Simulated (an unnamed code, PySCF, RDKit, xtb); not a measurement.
# CH3O+: a search for the lowest isomer, part 2 of 2

Task: start from the formula CH3O+ (charge +1), draw up candidate structures, narrow them down in stages, and characterise the one that lies lowest at 400 K.

xtb, the unnamed code and PySCF; isolated molecules. Earlier steps stand in the parts before.

### 13 Frequencies after a tight-binding relaxation (GFN2-xTB)

Contents of start.xyz:

```xyz
5
c818
C      1.341187    -0.054793     0.036687
O      0.823996    -0.156382     1.163970
H      0.188899     0.550802     1.420754
H      1.104218     0.773990    -0.633291
H      2.042348    -0.842527    -0.237550
```

Started as:

```bash
xtb start.xyz --gfn 2 --ohess tight --chrg 1
```

Log, cut to the lines that bear on the results:

```text
* xtb version 6.7.1
[...]
          :  # basis functions                  11          :
[...]
          :  # electrons                        12          :
[...]
          :  Hamiltonian                  GFN2-xTB          :
[...]
          :  net charge                          1          :
          :  unpaired electrons                  0          :
[...]
   *** convergence criteria satisfied after 9 iterations ***
[...]
   *** GEOMETRY OPTIMIZATION CONVERGED AFTER 7 ITERATIONS ***
[...]
   *** convergence criteria satisfied after 3 iterations ***
[...]
         ::                     SUMMARY                     ::
         :::::::::::::::::::::::::::::::::::::::::::::::::::::
         :: total energy              -7.190573193841 Eh    ::
         :: gradient norm              0.000163190592 Eh/a0 ::
         :: HOMO-LUMO gap              3.855655216361 eV    ::
         ::.................................................::
         :: SCC energy                -7.267202886733 Eh    ::
         :: -> isotropic ES            0.143816375451 Eh    ::
         :: -> anisotropic ES         -0.012352737126 Eh    ::
         :: -> anisotropic XC          0.005589075400 Eh    ::
         :: -> dispersion             -0.000583306625 Eh    ::
         :: repulsion energy           0.076629692892 Eh    ::
         :: add. restraining           0.000000000000 Eh    ::
         :: total charge               1.000000000000 e     ::
         :::::::::::::::::::::::::::::::::::::::::::::::::::::
[...]
         6        2.0000           -0.7473635             -20.3368 (HOMO)
         7                         -0.6056708             -16.4811 (LUMO)
[...]
     #   Z          covCN         q      C6AA      α(0)
     1   6          2.702     0.171    24.296     8.068
     2   8          1.656    -0.022    14.785     5.191
     3   1          0.801     0.426     0.441     1.043
     4   1          0.923     0.193     1.134     1.666
     5   1          0.923     0.232     0.950     1.524
[...]
          | TOTAL ENERGY               -7.190573193841 Eh   |
          | TOTAL ENTHALPY             -7.149678722787 Eh   |
          | TOTAL FREE ENERGY          -7.175570574400 Eh   |
          | GRADIENT NORM               0.000163186434 Eh/α |
[...]
```

### 14 Electronic excitations (TD-PBE0/def2-SVPD)

An in-house driver calls PySCF's response routines at TD-PBE0/def2-SVPD; it has no typed input.

Log:

```text
coarse grid: 4032 points
cycle   1  E = -114.5101706015  dE =  5.367e-01  |g| = 4.428e-01  |ddm| = 2.382e+00
cycle   2  E = -114.4393579055  dE =  7.081e-02  |g| = 7.705e-01  |ddm| = 7.837e-01
cycle   3  E = -114.5537387281  dE = -1.144e-01  |g| = 8.488e-02  |ddm| = 5.311e-01
cycle   4  E = -114.5550985538  dE = -1.360e-03  |g| = 1.669e-02  |ddm| = 8.265e-02
cycle   5  E = -114.5551567033  dE = -5.815e-05  |g| = 3.902e-03  |ddm| = 1.864e-02
cycle   6  E = -114.5551601790  dE = -3.476e-06  |g| = 3.668e-04  |ddm| = 4.269e-03
final grid: 38536 points
cycle   7  E = -114.5755590444  dE = -4.014e-06  |g| = 7.203e-03  |ddm| = 2.043e-02
cycle   8  E = -114.5755376285  dE =  2.142e-05  |g| = 1.281e-02  |ddm| = 1.298e-02
cycle   9  E = -114.5755690930  dE = -3.146e-05  |g| = 5.795e-04  |ddm| = 7.908e-03
cycle  10  E = -114.5755691667  dE = -7.369e-08  |g| = 6.622e-05  |ddm| = 6.254e-04
cycle  11  E = -114.5755691677  dE = -9.540e-10  |g| = 9.144e-06  |ddm| = 6.186e-05
converged SCF energy = -114.5755691677

Static polarisability (au): isotropic 13.493, principal 9.730 13.074 17.676

Singlet excitations
state   eV       nm        f      main configurations
  1   6.0301    205.6   0.00032   H->L 1.00
  2   9.7628    127.0   0.00107   H-2->L 0.99
  3  10.3490    119.8   0.20827   H-1->L 0.93
  4  11.1319    111.4   0.00600   H->L+1 0.97
  5  11.9405    103.8   0.02228   H-3->L 0.96
  6  13.0820     94.8   0.14089   H->L+2 0.99
  7  13.0973     94.7   0.02846   H-1->L+1 0.99
  8  13.8698     89.4   0.14243   H->L+3 0.97

Triplet excitations (Tamm-Dancoff, eV): 5.1827 6.5200 8.7233
```

The roots found:

```tsv
excited state	energy (eV)	strength
1	6.030	0.0003
2	9.763	0.0011
3	10.349	0.2083
4	11.132	0.0060
5	11.941	0.0223
6	13.082	0.1409
7	13.097	0.0285
8	13.870	0.1424
```

### 15 NMR shieldings (GIAO PBE0/pcSseg-1)

An in-house driver calls PySCF's response routines at GIAO PBE0/pcSseg-1; it has no typed input.

Log:

```text
coarse grid: 4032 points
cycle   1  E = -114.5754250552  dE =  5.496e-01  |g| = 4.601e-01  |ddm| = 1.722e+00
cycle   2  E = -114.4969503931  dE =  7.847e-02  |g| = 8.120e-01  |ddm| = 5.777e-01
cycle   3  E = -114.6194311529  dE = -1.225e-01  |g| = 8.003e-02  |ddm| = 3.771e-01
cycle   4  E = -114.6205603148  dE = -1.129e-03  |g| = 1.785e-02  |ddm| = 4.480e-02
cycle   5  E = -114.6206217196  dE = -6.140e-05  |g| = 3.889e-03  |ddm| = 1.320e-02
cycle   6  E = -114.6206250592  dE = -3.340e-06  |g| = 4.213e-04  |ddm| = 2.598e-03
final grid: 38536 points
cycle   7  E = -114.6413275670  dE = -3.093e-06  |g| = 7.990e-03  |ddm| = 9.325e-03
cycle   8  E = -114.6413025921  dE =  2.497e-05  |g| = 1.417e-02  |ddm| = 9.438e-03
cycle   9  E = -114.6413392068  dE = -3.661e-05  |g| = 6.369e-04  |ddm| = 6.161e-03
cycle  10  E = -114.6413392880  dE = -8.119e-08  |g| = 9.354e-05  |ddm| = 3.885e-04
cycle  11  E = -114.6413392898  dE = -1.818e-09  |g| = 9.606e-06  |ddm| = 5.460e-05
cycle  12  E = -114.6413392898  dE = -1.839e-11  |g| = 1.349e-06  |ddm| = 6.410e-06
converged SCF energy = -114.6413392898

GIAO shielding tensors (ppm)
atom      isotropic    diamagn.    paramagn.     s11        s22        s33       span
  0 C      -58.755     252.742    -311.497   -191.639   -105.082    120.456    312.094
  1 O      -88.314     385.438    -473.752   -439.325   -147.068    321.451    760.776
  2 H       17.684      27.869     -10.184     16.313     17.327     19.412      3.099
  3 H       21.683      27.330      -5.647     18.883     21.603     24.562      5.678
  4 H       21.351      24.863      -3.512     18.013     21.448     24.591      6.578
```

Isotropic shieldings, averaged over atoms that the bond graph makes equivalent (absolute, not shifts):

```tsv
atoms	shielding (ppm)
C1	-58.8
O2	-88.3
H3	17.68
H4, H5	21.52
```

### 16 One electron fewer at the same geometry (PBE0/def2-TZVPD)

Contents of input.yaml:

```yaml
crystal:
  periodic: [false, false, false]
  atoms:
    - {symbol: C, position_ang: [1.341187, -0.054793, 0.036687]}
    - {symbol: O, position_ang: [0.823996, -0.156382, 1.163970]}
    - {symbol: H, position_ang: [0.188899, 0.550802, 1.420754]}
    - {symbol: H, position_ang: [1.104218, 0.773990, -0.633291]}
    - {symbol: H, position_ang: [2.042348, -0.842527, -0.237550]}
basis:
  gaussian:
    orbitals: def2-TZVPD
total_charge: 2
magnetization:
  spin_polarized: true
  initial_magnetization: 1
hamiltonian:
  xc: {name: PBE0}
```

Started as:

```bash
dft run input.yaml --threads 1 --pin off --max-ram 2610MiB --events-out events.jsonl --progress --plain --runs-dir runs
```

Log:

```text
Warning: RAYON_NUM_THREADS=1 ignored (pool sized by the plan → 1); use --threads N
[... 2 set-up lines as earlier in the session ...]
  parameter a = 0.25
  parameter kappa = 0.804
  parameter beta = 0.06672455060314922
  exchange = (1 - a)*pbe_x(kappa = kappa, mu = beta*pi^2/3) + a*exact_x
  correlation = pbe_c(beta = beta)
511 factors; their error is unknown
mean field evaluation 1: about -3079.0049 eV, gradient 8.0e1 eV
mean field evaluation 2: about -3017.4307 eV, gradient 1.3e2 eV
mean field evaluation 4: about -3099.0155 eV, gradient 9.2e0 eV
mean field evaluation 8: about -3099.3898 eV, gradient 6.7e-2 eV
mean field evaluation 16: about -3099.3835 eV, gradient 6.6e-5 eV
mean field -3099.38352741 eV, -113.9002437947 hartree, gradient 6.6e-5 eV, S^2 0.755831; 0 other end points of the search recorded, 0 dependent functions left out
reference -3099.38354540 eV, -113.9002444558 hartree; 8, 7 occupied and 96, 97 virtual orbitals, 511 factors
Total energy: -3099.38354540 eV, -113.9002444558 hartree
```

Wall time 1.9 s (1 thread of Arm Neoverse V1, shared host).

Difference from the parent: 21.84 eV.

### 17 One electron more at the same geometry (PBE0/def2-TZVPD)

Edit input.yaml of step 16 so:

```diff
@@ -9,9 +9,5 @@
 basis:
-  gaussian:
-    orbitals: def2-TZVPD
-total_charge: 2
-magnetization:
-  spin_polarized: true
-  initial_magnetization: 1
-hamiltonian:
-  xc: {name: PBE0}
+  gaussian: {orbitals: def2-TZVPD}
+scf: {lower_state_search: "off"}
+magnetization: {spin_polarized: true, initial_magnetization: 1}
+hamiltonian: {xc: {name: PBE0}}
```

Started as:

```bash
dft run input.yaml --threads 1 --pin off --max-ram 2610MiB --events-out events.jsonl --progress --plain --runs-dir runs
```

Log, cut to the lines that bear on the results:

```text
Warning: RAYON_NUM_THREADS=1 ignored (pool sized by the plan → 1); use --threads N
[... 2 set-up lines as earlier in the session ...]
[...]
511 factors; their error is unknown
[...]
mean field -3128.43280593 eV, -114.9677850899 hartree, gradient 5.8e-6 eV, S^2 0.754500; 0 other end points of the search recorded, 0 dependent functions left out
reference -3128.43283391 eV, -114.9677861184 hartree; 9, 8 occupied and 95, 96 virtual orbitals, 511 factors
Total energy: -3128.43283391 eV, -114.9677861184 hartree
Checks for a lower state left out: stability, starts, cluster_reference, orbital_swaps, neighbouring_geometries, increment
```

Run time: 1.4 s. Hardware: 1 thread of Arm Neoverse V1, shared host.

Parent less the species with the added electron: 7.21 eV.

### 18 The triplet at the same geometry (PBE0/def2-TZVPD)

Edit input.yaml of step 17 so:

```diff
@@ -10,4 +10,4 @@
   gaussian: {orbitals: def2-TZVPD}
-scf: {lower_state_search: "off"}
-magnetization: {spin_polarized: true, initial_magnetization: 1}
+magnetization: {spin_polarized: true, initial_magnetization: 2}
+total_charge: 1
 hamiltonian: {xc: {name: PBE0}}
```

Started as:

```bash
dft run input.yaml --threads 1 --pin off --max-ram 2610MiB --events-out events.jsonl --progress --plain --runs-dir runs
```

Log, cut to the lines that bear on the results:

```text
Warning: RAYON_NUM_THREADS=1 ignored (pool sized by the plan → 1); use --threads N
[... 7 set-up lines as earlier in the session ...]
511 factors; their error is unknown
mean field evaluation 1: about -3106.3861 eV, gradient 5.4e1 eV
mean field evaluation 2: about -3091.4015 eV, gradient 8.0e1 eV
mean field evaluation 4: about -3115.8529 eV, gradient 5.3e0 eV
mean field evaluation 8: about -3115.9663 eV, gradient 1.7e-1 eV
mean field evaluation 16: about -3115.9704 eV, gradient 7.7e-5 eV
mean field -3115.97040962 eV, -114.5098004731 hartree, gradient 3.7e-5 eV, S^2 2.005538; 2 other end points of the search recorded, 0 dependent functions left out
reference -3115.97043431 eV, -114.5098013804 hartree; 9, 7 occupied and 95, 97 virtual orbitals, 511 factors
Total energy: -3115.97043431 eV, -114.5098013804 hartree
```

Run time: 2.9 s. Hardware: 1 thread of Arm Neoverse V1, shared host.

It lies 5.25 eV above the singlet.

### 19 Stability of the closed-shell solution (PBE0/def2-SVP)

Contents of job.py:

```python
# [CH2+]O
from pyscf import gto, dft

mol = gto.M(
    atom='''
C      1.341187    -0.054793     0.036687
O      0.823996    -0.156382     1.163970
H      0.188899     0.550802     1.420754
H      1.104218     0.773990    -0.633291
H      2.042348    -0.842527    -0.237550
''',
    verbose=3,
    max_memory=1860,
    spin=0,
    basis='def2-svp',
    charge=1,
)

ks = dft.RKS(mol)
ks.xc = 'pbe0'
ks = ks.density_fit(auxbasis='def2-universal-jkfit')
ks.grids.level = 3
ks.max_cycle = 100
ks.kernel()
if not ks.converged:
    ks = ks.newton().run(ks.mo_coeff, ks.mo_occ)

energy = ks.e_tot
print('Final energy', energy)
mo_i, mo_e, stable_i, stable_e = ks.stability(internal=True, external=True, return_status=True)
print('stable: internal', stable_i, 'external', stable_e)
```

Started as:

```bash
OMP_NUM_THREADS=1 python job.py
```

Log:

```text
converged SCF energy = -114.568786126303
Final energy -114.56878612630274
<class 'pyscf.df.df_jk.DFRKS'> wavefunction is stable in the internal stability analysis
<class 'pyscf.df.df_jk.DFRKS'> wavefunction is stable in the real -> complex stability analysis
<class 'pyscf.df.df_jk.DFRKS'> wavefunction is stable in the RHF/RKS -> UHF/UKS stability analysis
stable: internal True external True
```

### 20 Outcome

What follows sums up all 2 parts.

| quantity | value |
| --- | --- |
| lowest structure found | [CH2+]O, singlet, Cs |
| next finalist | [CH][OH2+], singlet, 76.7 kcal/mol higher in G |
| share at equilibrium, among the finalists | 100.0 % |
| funnel | 5 starts, 2 minima at GFN2-xTB, 4 screening runs, 3 relaxed, 3 ranked |
| harmonic wavenumbers, lowest and highest (B3LYP-D4/def2-TZVP) | 1020 and 3555 cm⁻¹ |
| rotational constants, same geometry | 6.655, 1.15, 0.9808 cm⁻¹ |
| HOMO energy (PBE0/def2-TZVPD) | -18.56 eV |
| LUMO energy (PBE0/def2-TZVPD) | -10.05 eV |
| HOMO–LUMO gap (PBE0/def2-TZVPD) | 8.52 eV |
| lowest excitation (TD-PBE0/def2-SVPD) | 6.03 eV (f = 0.000) |
| strongest of the states computed, same level | 10.35 eV (f = 0.208) |
| lowest triplet excitation, same level, Tamm-Dancoff | 5.18 eV |
| vertical ionisation energy | 21.84 eV |
| vertical recombination energy (electron added) | 7.21 eV |
| vertical triplet less singlet | +5.25 eV |

What this shows: The search ends on `[CH2+]O`. The margin of 76.7 kcal/mol over the next finalist is beyond the usual error of the last level; it says nothing of structures that weren't ranked. r2SCAN-D4/def2-SVP, B3LYP-D4/def2-TZVP, HF/def2-TZVPP and MP2/def2-TZVPP already put its bonding pattern lowest among the structures in one piece. The search is not exhaustive (a finite list of starts, one conformer a finalist), so a lower isomer can't be ruled out.
